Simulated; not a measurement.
A first try at a polarisability from point charges of AlH₄ (charge -1), SMILES [AlH4-], using the Python package of the program (0.2.0).

Contents of `alh4.xyz`:
```text
5

Al   -0.00002    0.00006   -0.00108
H     1.44351   -0.50427    0.55641
H    -1.18297   -0.60450    0.93913
H    -0.20384   -0.51713   -1.53071
H    -0.05667    1.62585    0.03625
```

`field_alh4.py`
```python
"""Response of AlH4(-) to a pair of distant point charges."""

import warnings

import dft as az
import numpy as np

warnings.simplefilter("ignore", az.DeckWarning)

mol = az.Crystal.molecule_from_extxyz("alh4.xyz")

calculation = mol.calculation().correlation("MP2").charge(-1).forces()
# charges +q and -q at -R and +R make a nearly even field 2 k q / R^2 at the centre
centre = np.mean([site.position_ang for site in mol.cartesian_sites], axis=0)
field = 2 * 14.399645 * 3.0 / 25.0 ** 2


def dipole(axis, sign):
    arm = 25.0 * np.eye(3)[axis]
    pair = [{"charge": sign * 3.0, "position_ang": (centre - arm).tolist()}, {"charge": -sign * 3.0, "position_ang": (centre + arm).tolist()}]
    deck = calculation.input().set(az.key.basis.gaussian.point_charges, pair)
    return np.array(az.Session.from_dict(deck).plan().execute().report["charge_distribution"]["dipole_moment_e_ang"])


print(f"field {field:.4f} V/A")
alpha = np.array([(dipole(axis, 1) - dipole(axis, -1)) / (2 * field) * 14.399645 for axis in range(3)])
print("polarisability tensor (A^3)")
print(np.array2string(alpha, precision=3, suppress_small=True))
print(f"mean {np.trace(alpha) / 3:.3f} A^3 = {np.trace(alpha) / 3 / 0.14818471:.2f} bohr^3")
```

```console
$ python field_alh4.py
field 0.1382 V/A
Traceback (most recent call last):
  File "field_alh4.py", line 26, in <module>
    alpha = np.array([(dipole(axis, 1) - dipole(axis, -1)) / (2 * field) * 14.399645 for axis in range(3)])
                       ~~~~~~^^^^^^^^^
  File "field_alh4.py", line 21, in dipole
    deck = calculation.input().set(az.key.basis.gaussian.point_charges, pair)
dft.RefusalError: basis.gaussian: missing field `orbitals`
$ echo $?
1
```

Why does it end like this?

The fault: no basis is stated. Mended:

```diff
--- before
+++ after
@@ -11,3 +11,7 @@
 
-calculation = mol.calculation().correlation("MP2").charge(-1).forces()
+calculation = mol.calculation()
+calculation = calculation.basis(gaussian="def2-SVP")
+calculation = calculation.correlation("MP2")
+calculation = calculation.charge(-1)
+calculation = calculation.forces()
 # charges +q and -q at -R and +R make a nearly even field 2 k q / R^2 at the centre
```

With that change:

```console
$ python field_alh4.py
field 0.1382 V/A
polarisability tensor (A^3)
[[ 4.798 -0.002  0.002]
 [-0.     4.804  0.002]
 [ 0.001  0.007  4.803]]
mean 4.802 A^3 = 32.40 bohr^3
```

The geometry is a force-field or estimated start, not a minimum of this method, and the basis set is short of its limit. The field of two point charges is only nearly even. Without diffuse functions polarisabilities are unreliable, as a rule too low, and they change with the bond lengths of this unrelaxed start. Anions want diffuse functions, which this basis lacks. It ran for 1.7 s on 1 thread of Arm Neoverse V1, with other jobs on the host, peak memory 0.15 GiB.
